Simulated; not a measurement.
What a trial cell of CsY relaxes into

Method: DFT PBE, scalar-relativistic, plane waves, PAW. Cutoff 420 eV, Γ-centred k mesh, Gaussian smearing, no spin polarisation in the final step.

The start puts CsY on the tenorite structure type (C2/c, No. 15), with Cs in place of Cu, Y in place of O, at a guessed volume.

```xyz
4
Lattice="3.5727 -2.6108 0.0000 3.5727 2.6108 0.0000 -1.2968 0.0000 7.7163" Properties=species:S:1:pos:R:3 pbc="T T T"
Cs    1.7864    1.3054    0.0000
Cs    1.1380   -1.3054    3.8582
Y     3.2485   -0.4261    1.9291
Y     2.6001    0.4261    5.7872
```

Cell and atoms relax at zero pressure; the relaxation can't lower the symmetry of the start. After a coarse first stage the cell is made exact in the group found at 0.06 Å.

Energies over the elements count from the elements' standard structures at the same level, with no empirical corrections.

Which crystal results?

It ends in P6/mmm (No. 191). Conventional cell: a = 3.717 Å, c = 7.439 Å. Cs is coordinated by 6 Cs at 3.72 Å and 2 Y at 3.72 Å; Y has 6 Y at 3.72 Å and 2 Cs at 3.72 Å.

```
Cs Y
1.0
     3.71717    0.00000    0.00000
    -1.85858    3.21916    0.00000
     0.00000    0.00000    7.43872
Cs Y
1 1
Direct
  0.00000 0.00000 0.00000
  0.00000 0.00000 0.50000
```

What are its volume, energy, density and gap?

The volume per atom is 44.51 Å³ and the density is 4.14 g/cm³. The energy over the elements is 0.65 eV/atom. The gap on the 16×16×8 mesh is 0 eV (a metal).

The final run used a 16×16×8 mesh on its 2-atom cell and 0.10 eV smearing. For metals, differences of a few meV/atom aren't resolved. Symmetry constrained the relaxation, so the result can be a saddle point.

Cost: 4 runs of about 13 core-minutes in all, on Arm Neoverse V2 (shared hosts).